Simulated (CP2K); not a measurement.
# CH6NSi (SMILES [CH2]N[SiH3]), step by step, part 2 of 2

CP2K 2026.2. The steps go on from the part before.

## Step 3: Molecular dynamics at GFN2-xTB (NVE dynamics) (run 2)

File qs.inp:

```
&GLOBAL
  PROJECT_NAME qs
  RUN_TYPE MD
  PRINT_LEVEL LOW
  SEED 6754
&END GLOBAL
&FORCE_EVAL
  METHOD Quickstep
  &DFT
    MULTIPLICITY 2
    LSD T
    &QS
      METHOD XTB
      EPS_DEFAULT 1.0E-10
      &XTB
        GFN_TYPE TBLITE
        &TBLITE
          METHOD GFN2
        &END TBLITE
        CHECK_ATOMIC_CHARGES F
      &END XTB
    &END QS
    &POISSON
      PERIODIC NONE
      POISSON_SOLVER ANALYTIC
    &END POISSON
    &SCF
      SCF_GUESS ATOMIC
      EPS_SCF 1.0E-06
      MAX_SCF 150
      ADDED_MOS 8
      &DIAGONALIZATION
        ALGORITHM STANDARD
      &END DIAGONALIZATION
      &MIXING
        METHOD DIRECT_P_MIXING
        ALPHA 0.4
      &END MIXING
      &SMEAR ON
        METHOD FERMI_DIRAC
        ELECTRONIC_TEMPERATURE [K] 300
      &END SMEAR
    &END SCF
    # extra output
    &PRINT
      &MOMENTS
        PERIODIC F
        REFERENCE COM
        MAX_MOMENT 1
      &END MOMENTS
      &MULLIKEN OFF
      &END MULLIKEN
      &HIRSHFELD OFF
      &END HIRSHFELD
    &END PRINT
  &END DFT
  &SUBSYS
    # vacuum box
    &CELL
      ABC 10.9 11.7 12
      PERIODIC NONE
    &END CELL
    &COORD
      UNIT bohr
      C      8.4684958    12.8450921     8.8308773
      N      9.1924216    12.4079833    11.2871357
      Si    10.5866539     9.6967668    12.4594727
      H      8.5711174    11.3132744     7.5166068
      H      7.5542066    14.5831412     8.3438608
      H      9.0188464    13.9385594    12.4066529
      H     13.0558721     9.2124489    11.2846281
      H      8.9319530     7.5356287    11.9360374
      H     10.8298787    10.2346679    15.1551953
    &END COORD
    &TOPOLOGY
      &CENTER_COORDINATES
      &END CENTER_COORDINATES
    &END TOPOLOGY
  &END SUBSYS
&END FORCE_EVAL
&MOTION
  &MD
    ENSEMBLE NVE
    STEPS 50
    TIMESTEP 0.25
    TEMPERATURE 500
  &END MD
  # extra output
  &PRINT
    &TRAJECTORY
      &EACH
        MD 1
      &END EACH
    &END TRAJECTORY
    &FORCES ON
      &EACH
        MD 1
      &END EACH
    &END FORCES
    &RESTART OFF
    &END RESTART
    &RESTART_HISTORY OFF
    &END RESTART_HISTORY
  &END PRINT
&END MOTION
```

Started as:

```bash
$ OMP_NUM_THREADS=1 cp2k.psmp -i qs.inp > qs.out 2>&1
```

Standard output:

```text
CP2K| version string:                                       CP2K version 2026.2
 CP2K| Input file name                                                    qs.inp

 GLOBAL| Basis set file name                                           BASIS_SET
 GLOBAL| Potential file name                                           POTENTIAL
 GLOBAL| Coordinate file name                                      __STD_INPUT__
 GLOBAL| Method name                                                        CP2K
 GLOBAL| Project name                                                         qs
 GLOBAL| Run type                                                             MD
 GLOBAL| FFT library                                                       FFTW3
 GLOBAL| Diagonalization library                                       ScaLAPACK
 GLOBAL| Global print level                                                  LOW
 GLOBAL| Total number of message passing processes                             1
 GLOBAL| Number of threads for this process                                    1
 GLOBAL| CPU model name                                                  UNKNOWN

 GENERATE|  Preliminary Number of Bonds generated:                             0
 GENERATE|  Achieved consistency in connectivity generation.

                  #####   #####        #     #   #     #       #
                 #     # #     #      #    ##### #     #   # #####  ####
                 #     # #           #       #   ###   #       #   #    #
                 #     #  #####     #        #   #  #  #   #   #   ######
                 #   # #       #   #         #   #   # #   #   #   #
                 #    #  #     #  #          #   #  #  # # #   #    #   #
                  #### #  #####  #           #   ###   ##  #   #     ###

                                   GFN2-xTB
                                 Version 0.0

 TOTAL NUMBERS AND MAXIMUM NUMBERS

  Total number of            - Atomic kinds:                                   4
                             - Atoms:                                          9
                             - Shell sets:                                    13
                             - Shells:                                        13
                             - Primitive Cartesian functions:                 45
                             - Cartesian basis functions:                     24
                             - Spherical basis functions:                     23

  Maximum angular momentum of the orbital basis functions:                     2

 SCF PARAMETERS         Density guess:                                    ATOMIC
                        --------------------------------------------------------
                        max_scf:                                             150
                        max_scf_history:                                       0
                        max_diis:                                              4
                        --------------------------------------------------------
                        eps_scf:                                        1.00E-06
                        eps_scf_history:                                0.00E+00
                        eps_diis:                                       1.00E-01
                        eps_eigval:                                     1.00E-05
                        --------------------------------------------------------
                        level_shift [a.u.]:                             0.000000
                        added MOs                                        13    8
                        --------------------------------------------------------
                        Mixing method:                           DIRECT_P_MIXING
                        --------------------------------------------------------
                        Smear method:                                FERMI_DIRAC
                        Electronic temperature [K]:                        300.0
                        Electronic temperature [a.u.]:                  9.50E-04
                        Accuracy threshold:                             1.00E-10
                        --------------------------------------------------------
                        No outer SCF

 MD_PAR| Molecular dynamics protocol (MD input parameters)
 MD_PAR| Ensemble type                                                       NVE
 MD_PAR| Number of time steps                                                 50
 MD_PAR| Time step [fs]                                                 0.250000
 MD_PAR| Temperature [K]                                              500.000000
 MD_PAR| Temperature tolerance [K]                                      0.000000
 MD_PAR| Print MD information every                                    1 step(s)
 MD_PAR| File type   Print frequency [steps]                          File names
 MD_PAR| Coordinates          1                                     qs-pos-1.xyz
 MD_PAR| Velocities           1                                     qs-vel-1.xyz
 MD_PAR| Energies             1                                        qs-1.ener
 MD_PAR| Dump                20                                     qs-1.restart

 ROT| Rotational analysis information
 ROT| Principal axes and moments of inertia [a.u.]
[... 43 lines left out ...]
  Step     Update method      Time    Convergence         Total energy    Change
[... 37 lines left out ...]
 TB_DIPOLE| Moment [Debye]          0.27512929      -0.03325963       0.78589695
[... 63 lines left out ...]
 TB_DIPOLE| Ref. Point [Bohr]       9.73987582      11.09699671      11.32842537
[... 66 lines left out ...]
  Total energy (extrapolated to T->0):                         -9.80279445101644
[... 66 lines left out ...]
  Fermi energy:                                                -0.26815538877020
[... 67 lines left out ...]
  Non-self consistent dispersion energy:                        0.00000143596811
[... 68 lines left out ...]
  Electrostatic energy:                                         0.02849950061935
[... 68 lines left out ...]
  Core Hamiltonian energy:                                     -9.94045336149906
[... 56 lines left out ...]
  Step     Update method      Time    Convergence         Total energy    Change
[... 28 lines left out ...]
 TB_DIPOLE| Moment [Debye]          0.15328900       0.16390706       0.71894421
[... 68 lines left out ...]
 TB_DIPOLE| Ref. Point [Bohr]       9.73987582      11.09699671      11.32842537
[... 67 lines left out ...]
  Total energy (extrapolated to T->0):                         -9.79673119081816
[... 67 lines left out ...]
  Fermi energy:                                                -0.27453618411674
[... 67 lines left out ...]
  Non-self consistent dispersion energy:                        0.00000142853867
[... 68 lines left out ...]
  Electrostatic energy:                                         0.02850277060005
[... 68 lines left out ...]
  Core Hamiltonian energy:                                     -9.93681619397225
[... 56 lines left out ...]
  Step     Update method      Time    Convergence         Total energy    Change
[... 28 lines left out ...]
 TB_DIPOLE| Moment [Debye]          0.09726054       0.27838209       0.67482688
[... 68 lines left out ...]
 TB_DIPOLE| Ref. Point [Bohr]       9.73987582      11.09699671      11.32842537
[... 67 lines left out ...]
  Total energy (extrapolated to T->0):                         -9.79641064272339
[... 67 lines left out ...]
  Fermi energy:                                                -0.27855288583745
[... 67 lines left out ...]
  Non-self consistent dispersion energy:                        0.00000137162500
[... 86 lines left out ...]
  Electrostatic energy:                                         0.02888200378715
[... 68 lines left out ...]
  Core Hamiltonian energy:                                     -9.92970456550771
[... 56 lines left out ...]
  Step     Update method      Time    Convergence         Total energy    Change
[... 28 lines left out ...]
 TB_DIPOLE| Moment [Debye]          0.29974214       0.27930483       0.73282585
[... 68 lines left out ...]
 TB_DIPOLE| Ref. Point [Bohr]       9.73987582      11.09699671      11.32842537
[... 67 lines left out ...]
  Total energy (extrapolated to T->0):                         -9.79340158805100
[... 67 lines left out ...]
  Fermi energy:                                                -0.27726221264227
[... 67 lines left out ...]
  Non-self consistent dispersion energy:                        0.00000121981807
[... 68 lines left out ...]
  Electrostatic energy:                                         0.02866993723332
[... 68 lines left out ...]
  Core Hamiltonian energy:                                     -9.93718845891907
[... 56 lines left out ...]
  Step     Update method      Time    Convergence         Total energy    Change
[... 28 lines left out ...]
 TB_DIPOLE| Moment [Debye]          0.38442068       0.29817231       0.77349587
[... 68 lines left out ...]
 TB_DIPOLE| Ref. Point [Bohr]       9.73987582      11.09699671      11.32842537
[... 67 lines left out ...]
  Total energy (extrapolated to T->0):                         -9.79840931972159
[... 67 lines left out ...]
  Fermi energy:                                                -0.27299520747064
[... 67 lines left out ...]
  Non-self consistent dispersion energy:                        0.00000123775297
[... 68 lines left out ...]
  Electrostatic energy:                                         0.02836463665381
[... 68 lines left out ...]
  Core Hamiltonian energy:                                     -9.94545832716116
[... 56 lines left out ...]
  Step     Update method      Time    Convergence         Total energy    Change
[... 28 lines left out ...]
 TB_DIPOLE| Moment [Debye]          0.42818033       0.30868805       0.80146539
[... 68 lines left out ...]
 TB_DIPOLE| Ref. Point [Bohr]       9.73987582      11.09699671      11.32842537
[... 67 lines left out ...]
  Total energy (extrapolated to T->0):                         -9.79689200916575
[... 1 line left out ...]
 TB_DIPOLE| Dipole type                                             non-periodic
 TB_DIPOLE| Ref. Point [Bohr]       9.73987582      11.09699671      11.32842537
 TB_DIPOLE| Moment [a.u.]           0.17079225       0.11846919       0.31754931
 TB_DIPOLE| Moment [Debye]          0.43411057       0.30111862       0.80712977
 TB_DIPOLE| Derivative [a.u.]       0.00016832      -0.00014724       0.00016936

 ENERGY| Total FORCE_EVAL ( QS ) energy [hartree]             -9.796892012615837

 MD| ***************************************************************************
 MD| Step number                                                              49
 MD| Time [fs]                                                         12.250000
 MD| Conserved quantity [hartree]                            -0.978667210529E+01
 MD| ---------------------------------------------------------------------------
 MD|                                          Instantaneous             Averages
 MD| CPU time per MD step [s]                      0.029955             0.030516
 MD| Energy drift per atom [K]           0.656284875295E+00   0.551450772466E+00
 MD| Potential energy [hartree]         -0.979689201262E+01  -0.979614825548E+01
 MD| Kinetic energy [hartree]            0.102199073219E-01   0.947315394979E-02
 MD| Temperature [K]                             307.351203           284.893510
 MD| ***************************************************************************
 MD| Estimated peak process memory after this step [MiB]                     142

 --------------------------
 MD STEP:           50 / 50
 --------------------------

 Extrapolation method: ASPC

 Spin 1

 Number of electrons:                                                         10
 Number of occupied orbitals:                                                 10
 Number of molecular orbitals:                                                23

 Spin 2

 Number of electrons:                                                          9
 Number of occupied orbitals:                                                 10
 Number of molecular orbitals:                                                17

 Number of orbital functions:                                                 23
 Number of independent orbital functions:                                     23

 SCF WAVEFUNCTION OPTIMIZATION

  Step     Update method      Time    Convergence         Total energy    Change
  ------------------------------------------------------------------------------
     1 TBLite/Diag 0.40E+00    0.0     0.00176783        -9.7964204288 -9.80E+00
     2 TBLite/Diag 0.40E+00    0.0     0.00017357        -9.7964206310 -2.02E-07
     3 TBLite/Diag 0.40E+00    0.0     0.00018598        -9.7964206592 -2.83E-08
     4 TBLite/Diag 0.40E+00    0.0     0.00010319        -9.7964206944 -3.51E-08
     5 TBLite/Diag 0.40E+00    0.0     0.00002986        -9.7964206971 -2.70E-09
     6 TBLite/Diag 0.40E+00    0.0     0.00001988        -9.7964206984 -1.32E-09
     7 TBLite/Diag 0.40E+00    0.0     0.00000489        -9.7964206985 -1.57E-10
     8 TBLite/Diag 0.40E+00    0.0     0.00000193        -9.7964206985 -1.08E-11
     9 TBLite/Diag 0.40E+00    0.0     0.00000060        -9.7964206985 -9.57E-13

  *** SCF run converged in     9 steps ***

  Core Hamiltonian energy:                                     -9.94772753263416
  Repulsive potential energy:                                   0.13666719970118
  Electrostatic energy:                                         0.02823425631512
  Self-consistent dispersion energy:                           -0.00431864180004
  Non-self consistent dispersion energy:                        0.00000125855241
  Correction for halogen bonding:                               0.00000000000000
  Electronic entropic energy:                                  -0.00000000744199
  Fermi energy:                                                -0.26801644835722

  Total energy:                                                -9.79642069854350
  Total energy (extrapolated to T->0):                         -9.79642069482251

 TB_DIPOLE| Dipole type                                             non-periodic
 TB_DIPOLE| Ref. Point [Bohr]       9.73987582      11.09699671      11.32842537
 TB_DIPOLE| Moment [a.u.]           0.17163191       0.11596329       0.31851655
 TB_DIPOLE| Moment [Debye]          0.43624476       0.29474926       0.80958823
 TB_DIPOLE| Derivative [a.u.]       0.00015425      -0.00014999       0.00015705

 ENERGY| Total FORCE_EVAL ( QS ) energy [hartree]             -9.796420698543503

 MD| ***************************************************************************
 MD| Step number                                                              50
 MD| Time [fs]                                                         12.500000
 MD| Conserved quantity [hartree]                            -0.978666781959E+01
 MD| ---------------------------------------------------------------------------
 MD|                                          Instantaneous             Averages
 MD| CPU time per MD step [s]                      0.029919             0.030504
 MD| Energy drift per atom [K]           0.806653472883E+00   0.556554826475E+00
 MD| Potential energy [hartree]         -0.979642069854E+01  -0.979615370434E+01
 MD| Kinetic energy [hartree]            0.975287895584E-02   0.947874844991E-02
 MD| Temperature [K]                             293.305897           285.061758
 MD| ***************************************************************************
 MD| Estimated peak process memory after this step [MiB]                     142

 MEMORY| Estimated peak process memory [MiB]                                 142

 -------------------------------------------------------------------------------
 -                                                                             -
 -                                T I M I N G                                  -
 -                                                                             -
 -------------------------------------------------------------------------------
 SUBROUTINE                       CALLS  ASD         SELF TIME        TOTAL TIME
                                MAXIMUM       AVERAGE  MAXIMUM  AVERAGE  MAXIMUM
 CP2K                                 1  1.0    0.002    0.002    1.533    1.533
 qs_mol_dyn_low                       1  2.0    0.003    0.003    1.528    1.528
 qs_forces                           51  4.0    0.003    0.003    1.440    1.440
 velocity_verlet                     50  3.0    0.004    0.004    1.400    1.400
 qs_energies                         51  5.0    0.002    0.002    1.344    1.344
 scf_env_do_scf                      51  6.0    0.001    0.001    1.008    1.008
 scf_env_do_scf_inner_loop          460  7.0    0.100    0.100    1.006    1.006
 qs_scf_new_mos                     460  8.0    0.003    0.003    0.692    0.692
 cp_dbcsr_plus_fm_fm_t             1124  9.8    0.006    0.006    0.471    0.471
 dbcsr_multiply_generic            1604 11.0    0.026    0.026    0.442    0.442
 calculate_dm_sparse               1022  9.0    0.003    0.003    0.432    0.432
 init_scf_run                        51  6.0    0.000    0.000    0.239    0.239
 scf_env_initial_rho_setup           51  7.0    0.000    0.000    0.232    0.232
 wfi_extrapolate                     51  8.0    0.002    0.002    0.231    0.231
 make_m2s                          3208 12.0    0.014    0.014    0.223    0.223
 -------------------------------------------------------------------------------

 -------------------------------------------------------------------------------
```

Run time: 1.7 s. Hardware: 1 thread of Arm Neoverse V2, shared host.

Steps, from the record of the run:

| step | potential energy change (eV) | largest force (eV/Å) | temperature (K) |
| --- | --- | --- | --- |
| 0 | 0.0000 | 0.0060 | 500 |
| 3 | 0.0314 | 1.6056 | 465 |
| 6 | 0.1084 | 3.0662 | 381 |
| 9 | 0.1792 | 3.8532 | 303 |
| 12 | 0.2021 | 3.6441 | 277 |
| 15 | 0.1912 | 3.4715 | 289 |
| 18 | 0.1900 | 3.8986 | 290 |
| 21 | 0.2196 | 4.1861 | 258 |
| 24 | 0.2685 | 4.3305 | 204 |
| 27 | 0.3116 | 4.3345 | 156 |
| 30 | 0.3267 | 4.2034 | 140 |
| 33 | 0.3039 | 3.9437 | 165 |
| 36 | 0.2489 | 3.5648 | 226 |
| 39 | 0.1823 | 3.0802 | 299 |
| 42 | 0.1335 | 2.5102 | 353 |
| 45 | 0.1267 | 1.8910 | 360 |
| 48 | 0.1604 | 2.1920 | 323 |
| 50 | 0.1876 | 2.7923 | 293 |

## Step 4: Results

This closing draws on all 2 parts.

```
                                                  quantity        value
                  run 1, GFN2-xTB: total energy at the end  -9.80332 Eh
run 1, GFN2-xTB: dipole moment (from atomic charges alone)       0.83 D
       run 2, GFN2-xTB: potential energy of the last frame  -9.79642 Eh
```

In words: The dipole (run 1, GFN2-xTB) comes from point charges on the atoms alone, without atomic dipoles, so it is partial. The optimisation (run 1, GFN2-xTB) took 6 steps and changed the energy by -0.001 eV. The run spans only 12 fs, so it is not equilibrated: the temperature averages 252 K over its second half, against 500 K at the start, as kinetic energy flows into the vibrations of a start near a minimum.
